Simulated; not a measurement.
Two isomers of C3H5NS: A = `C=NC(C)=S`, B = `C=C=NCS`.

Calculated with an electronic-structure code (gas phase, PBE0-D4/def2-TZVP geometries, no zero-point term in ΔE). CCSD(T)/CBS adds triple-zeta CCSD(T) − MP2 to the extrapolated MP2 energy (def2 sets, frozen cores). Functionals use def2-TZVPP. B3LYP here is the variant with VWN-RPA as its local correlation; programs differ in this. Each species was taken in one conformer, which may not be the lowest.

**Question.** Which isomer does CCSD(T)/CBS put lower? Give the gap. (Best estimate.)

**Answer.** The calculation gave: A, by 15.8 kcal/mol.

**Question.** Give E(B) − E(A) in kcal/mol with B3LYP, B2PLYP, r2SCAN-D4, HF/def2-TZVPP, PBE-D4, CCSD/def2-TZVPP, B3LYP-D4. (Best estimate.)

**Answer.** The program gave: B3LYP 13.2, B2PLYP 14.5, r2SCAN-D4 14.3, HF/def2-TZVPP 13.1, PBE-D4 14.1, CCSD/def2-TZVPP 14.6, B3LYP-D4 14.1. None reverses the order clearly.

Largest T1 diagnostic: 0.017.

The D4 term adds +0.9 kcal/mol with B3LYP and +0.4 kcal/mol with PBE0; it sums over pairs of atoms, weighted by their polarisabilities, and B3LYP, whose exchange is more repulsive, gets the larger term. In def2-TZVPP, CCSD(T) changes the Hartree–Fock value by +2.5 kcal/mol (the triples alone add +1.0 kcal/mol) and MP2 changes it by +2.8 kcal/mol.

Wall-clock times of runs on species here (10 atoms): PBE-D4/def2-TZVPP single point (2 runs), 2.3 to 2.8 s each; r2SCAN-D4/def2-TZVPP single point (2 runs), 4 to 4.8 s each; PBE0-D4/def2-TZVP relaxation (2 runs), 36 to 37 s each; PBE0-D4/def2-TZVP vibrational analysis, 2.3 min. They ran on 4 threads of Arm Neoverse V1 (where recorded). Some hosts were shared, so the times are rough. The program was a development build.
